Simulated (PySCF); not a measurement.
# C2H6P− (SMILES C[P-]C) at HF/x2c-TZVPall (sfX2C, max memory mb 1860)

What is the vertical singlet–triplet gap of C2H6P− at HF/x2c-TZVPall (sfX2C, max memory mb 1860)? The job is set up through a Python script.

Program for the calculation: PySCF 2.14.0.

## Step 1: The system as given

The species is C2H6P− (9 atoms), typed as a singlet with charge -1. SMILES: `C[P-]C`. The shape comes from GFN2-xTB, which is rough for such elements, and wasn't checked as a minimum.

Bond lengths: C1–P2 1.861 Å, P2–C3 1.861 Å, C1–H4 1.094 Å, C1–H5 1.089 Å, C1–H6 1.094 Å, C3–H7 1.094 Å, C3–H8 1.089 Å, C3–H9 1.094 Å. Some angles: C1–P2–C3 94.8°, P2–C1–H4 111.1°, P2–C1–H5 107.8°, P2–C1–H6 111.2°, P2–C3–H7 111.1°, P2–C3–H8 107.7°, P2–C3–H9 111.1°, H4–C1–H5 108.9°, H4–C1–H6 108.9°, H5–C1–H6 108.9°.

## Step 2: The energy at HF/x2c-TZVPall (sfX2C, max memory mb 1860)

The input, mol.xyz:

```xyz
9

C     -0.502770     1.029600    -0.750770
P      0.880310    -0.205690    -0.909840
C      0.533660    -1.036600     0.719240
H     -1.472780     0.528570    -0.678310
H     -0.494300     1.654720    -1.642110
H     -0.365870     1.664840     0.129400
H     -0.473850    -1.463530     0.738050
H      1.259820    -1.838600     0.843840
H      0.635770    -0.333320     1.550510
```

The input, calc.py:

```python
# C[P-]C
from pyscf import gto, scf

mol = gto.M(
    atom='mol.xyz',
    charge=-1,
    spin=0,
    verbose=3,
    max_memory=1860,
    basis='x2c-tzvpall',
)

mf = scf.RHF(mol)
mf = mf.x2c()
mf.conv_tol = 1e-10
mf.kernel()
if not mf.converged:
    mf = mf.newton().run(mf.mo_coeff, mf.mo_occ)

etot = mf.e_tot
print('Final energy', etot)
```

The run is started by

```
$ OMP_NUM_THREADS=1 python calc.py
```

Output:

```text
converged SCF energy = -420.799055651886
Final energy -420.7990556518864
```

Run time: 6 s. Hardware: 1 thread of Arm Neoverse V1, shared host; peak memory 0.45 GiB.

## Step 3: The triplet

mol.xyz is that of step 2.

The input, calc.py:

```python
from pyscf import gto, scf

molecule = gto.M(
    atom='mol.xyz',
    basis='x2c-tzvpall',
    spin=2,
    max_memory=1860,
    verbose=4,
    charge=-1,
)

mf = scf.UHF(molecule)
mf = mf.x2c()
mf.conv_tol = 1e-10
mf.kernel()
if not mf.converged:
    mf = mf.newton().run(mf.mo_coeff, mf.mo_occ)

etot = mf.e_tot
print('E(%s) = %.9f' % ('HF', etot))
```

The run is started by

```
$ OMP_NUM_THREADS=1 python calc.py
```

Output:

```text
PySCF version 2.14.0

[... 48 lines left out ...]
WARN: HOMO 0.0786885480089719 >= LUMO -0.140242968323033
[... 58 lines left out ...]
converged SCF energy = -420.700026877475  <S^2> = 2.0262896  2S+1 = 3.0174755
E(HF) = -420.700026877
```

It took 10 s on 1 thread of Arm Neoverse V1, shared host; peak memory 0.45 GiB.

## Step 4: What came out

Level: HF/x2c-TZVPall (sfX2C, max memory mb 1860).

```
                                        quantity          value
                           singlet: total energy  -420.79906 Eh
                            singlet: HOMO energy       -0.33 eV
                            singlet: LUMO energy        8.24 eV
                          singlet: HOMO–LUMO gap        8.58 eV
                           triplet: total energy  -420.70003 Eh
     triplet: HOMO energy (highest over α and β)        3.16 eV
      triplet: LUMO energy (lowest over α and β)        7.47 eV
                                   triplet: ⟨S²⟩          2.026
vertical energy of the triplet above the singlet       2.695 eV
```

In words: The triplet holds its last electron at positive energy: it is probably unbound, and the gap below is then set by the finite basis. At this shape the triplet lies 2.69 eV (62 kcal/mol) above the singlet. Mulliken charges (singlet) run from -0.50 on P2 to +0.05 on H5; they depend strongly on the basis. Mulliken charges (triplet) run from -0.72 on P2 to +0.19 on C1; they depend strongly on the basis. The HOMO (triplet) lies at positive energy, 3.16 eV: the electron is unbound at this level or held by a compact basis; values depend on the basis.
